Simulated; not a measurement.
Two isomers of C6H10: A = `CC1CC=CC1`, B = `CC1=CCCC1`.

Calculated with an electronic-structure code (gas phase, PBE0-D4/def2-TZVP geometries, no zero-point term in ΔE). CCSD(T)/CBS is the MP2 limit (def2-TZVPP, def2-QZVPP) plus CCSD(T) − MP2 in def2-TZVPP, frozen cores. Functionals use def2-TZVPP. B3LYP here is the variant with VWN-RPA as its local correlation; programs differ in this.

A:

```xyz
16

C     1.731    0.336   -0.781
C     0.514   -0.360   -0.205
C     0.186    0.025    1.249
C    -1.308   -0.086    1.307
C    -1.843   -0.157    0.093
C    -0.794   -0.105   -0.977
H     2.629    0.117   -0.198
H     1.592    1.422   -0.783
H     1.920    0.023   -1.812
H     0.688   -1.442   -0.219
H     0.698   -0.615    1.974
H     0.502    1.054    1.469
H    -1.871   -0.064    2.234
H    -2.905   -0.201   -0.117
H    -0.786    0.885   -1.457
H    -0.953   -0.833   -1.778
```

B:

```xyz
16

C     1.993   -0.642    0.705
C     0.684   -0.227    0.137
C     0.369   -0.081   -1.148
C    -1.070    0.289   -1.348
C    -1.519    0.693    0.066
C    -0.513    0.028    1.014
H     1.893   -1.565    1.286
H     2.381    0.117    1.393
H     2.738   -0.809   -0.075
H     1.055   -0.254   -1.970
H    -1.211    1.093   -2.076
H    -1.640   -0.571   -1.726
H    -1.443    1.779    0.168
H    -2.554    0.420    0.280
H    -0.273    0.651    1.881
H    -0.889   -0.923    1.415
```

Question: Which isomer does CCSD(T)/CBS put lower? Give the gap. (Best estimate.)

Answer: the program gave: B, by 2.2 kcal/mol.

Question: Give E(B) − E(A) in kcal/mol with CCSD/def2-TZVPP, B3LYP-D4, B2PLYP, PBE0-D4, BLYP-D4, CCSD(T)/def2-SVP, PBE-D4. (An estimate is asked.)

Answer: the program gave: CCSD/def2-TZVPP -2.3, B3LYP-D4 -3.2, B2PLYP -3.0, PBE0-D4 -3.3, BLYP-D4 -3.2, CCSD(T)/def2-SVP -2.4, PBE-D4 -3.4. None reverses the order clearly.

Question: Does the order hold for the free energy at 298.15 K (harmonic terms from PBE0-D4)? (An estimate is asked.)

Answer: Computed: Yes: G(B) − G(A) = -2.4 kcal/mol.

Largest T1 diagnostic: 0.010.

Leaving LDA and LC-ωPBE aside and taking each functional with its dispersion term where it has one, the values, not all of them listed here, spread over 0.8 kcal/mol, from PBE-D4 to ωB97M-V.

Wall times of runs on species here (16 atoms): B97M-V/def2-TZVPP single point (2 runs), 2.3 to 9 s each; PBE-D4/def2-TZVPP single point (2 runs), 1.9 to 12 s each; BLYP-D4/def2-TZVPP single point (2 runs), 1.6 to 14 s each; wB97M-V/def2-TZVPP single point (2 runs), 2.7 to 19 s each; CCSD(T)/def2-TZVPP single point (2 runs), 5.5 to 21 s each; PBE0-D4/def2-TZVP vibrational analysis (2 runs), 90 s to 3.8 min each. They ran on one NVIDIA H100 GPU, with 2 threads of AMD EPYC 7R13. The hosts and some GPUs were shared with other jobs. The program was a development build.
